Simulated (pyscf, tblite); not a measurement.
# Routes from :N–F (SMILES [N]F) [triplet] + HF (SMILES F)

Candidate steps break at most two bonds and form at most two. Each was searched with GFN2-xTB (tblite) first. PySCF, gas phase, ωB97X-D3(BJ)/def2-SVP geometries. Correlated levels are frozen-core, on RHF or UHF. ΔMP2 is the change of the MP2 total energy from the triple- to the quadruple-zeta basis. Energies: CCSD(T)/def2-TZVPP + ΔMP2(QZVPP), eV, from the separated reactants, triplet surface.

```json
[
 {"products": ":N–F [triplet] + HF", "type": "four-centre exchange", "ΔE‡": "3.16", "ΔE": "0.00", "ΔG‡ 298 K": "3.47", "ΔG‡ 900 K": "4.29", "ν‡ (cm⁻¹)": "1957i"},
 {"products": "F–N•–F + H•", "type": "atom transfer", "ΔE‡": "4.03", "ΔE": "+3.23", "ΔG‡ 298 K": "4.20", "ΔG‡ 900 K": "4.91", "ν‡ (cm⁻¹)": "1701i"}
]
```

Candidates for which no direct saddle was found, with how the search ended (this doesn't prove that none exists):
- •HN–F + F: search ended without exactly one imaginary mode
- NH + F–F: search ended on a saddle between other species

Plain bond fissions and candidates not yet searched are not listed, and one of them may be faster. Each barrier is that of the saddle found; lower ones may exist. The CCSD(T) − MP2 part came from the unnamed code, without density fitting, on the same reference. A UHF reference is spin-contaminated (<S²> up to 2.28), which harms MP2 most.
